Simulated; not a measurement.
Input (PBE/def2-TZVP):

Input:
```yaml
crystal:
  periodic: [false, false, false]
  atoms:
    - {symbol: C, position_ang: [0.00913574, 0.00173503, -1.20562697]}
    - {symbol: C, position_ang: [-0.00077797, -0.00014775, 0.10266711]}
    - {symbol: H, position_ang: [0.02818759, 0.94008178, -1.73766571]}
    - {symbol: H, position_ang: [-0.00183081, -0.93507619, -1.74059173]}
    - {symbol: O, position_ang: [-0.00956292, -0.00181616, 1.26200208]}
basis:
  gaussian:
    orbitals: def2-TZVP
hamiltonian:
  xc: {name: PBE}
relax: {f_tol: 0.003, max_steps: 100}
```

End of the output:

```
relax step   5: F+E_penalty+E_count = -4149.46918684 eV  Δ(F+E_penalty+E_count) = -4.048e-7 eV  max|allowed force component| = 1.178e-3 eV/Å  Δτ_max = 0.0002 Å  (33 SCF iters, accepted)
integrals: 0.02 GiB planned
599 factors; their error is unknown
mean field: 0.22 GiB planned
mean field evaluation 64: about -4149.4690 eV, gradient 3.3e-1 eV
mean field -4149.46918684 eV, -152.4901800050 hartree, gradient 9.5e-6 eV, S^2 0.000000; 1 other end points of the search recorded, 0 dependent functions left out
the calculation of the forces begins
reference -4149.46921384 eV, -152.4901809973 hartree; 11, 11 occupied and 94, 94 virtual orbitals, 599 factors
Total energy: -4149.46921384 eV, -152.4901809973 hartree
Atom 0 at     0.009158     0.001739    -1.208323 Å, force     0.000009     0.000002    -0.001178 eV/Å
Atom 1 at    -0.000810    -0.000154     0.106918 Å, force    -0.000006    -0.000001     0.000806 eV/Å
Atom 2 at     0.028353     0.946411    -1.746280 Å, force    -0.000006    -0.000304     0.000086 eV/Å
Atom 3 at    -0.001867    -0.941381    -1.749225 Å, force     0.000004     0.000304     0.000087 eV/Å
Atom 4 at    -0.009682    -0.001839     1.277695 Å, force    -0.000002    -0.000000     0.000198 eV/Å
Dipole moment:     0.002240     0.000425    -0.295653 e Å
```
